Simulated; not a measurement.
Input file:

```yaml
crystal:
  periodic: [false, false, false]
  atoms:
    - {symbol: Ge, position_ang: [0.014125, 0.033324, 0.309472]}
    - {symbol: C, position_ang: [-0.089496, -0.052982, -1.560519]}
    - {symbol: H, position_ang: [0.287461, -1.495464, 0.654892]}
    - {symbol: H, position_ang: [-0.381127, -0.981871, -2.076390]}
    - {symbol: H, position_ang: [0.142151, 0.707110, -2.286194]}
basis:
  gaussian: {orbitals: cc-pVDZ}
magnetization: {spin_polarized: false, initial_magnetization: 1}
correlation: {active_space: {window: {electrons: 3, orbitals: 3}, places: [1, 2]}}
accuracy: high
```

```sh
$ dft run in.yaml --threads 1 --pin off --events-out ev --progress --plain --max-ram 2393MiB
```

**Question.** One thing in this input was set wrong on purpose, beside settings that are merely unusual. What is the gravest fault, and what does the program do?

**Answer.** Two definitions of the active space. How the run ends: refused.
```
Error: invalid value for `correlation.active_space`: name one of window, places and ras
```

The run behind this (5 atoms in its input) lasted 0.03 s of wall time on one thread of Arm Neoverse V2. The host was shared, so the time is rough. The program was a development build.
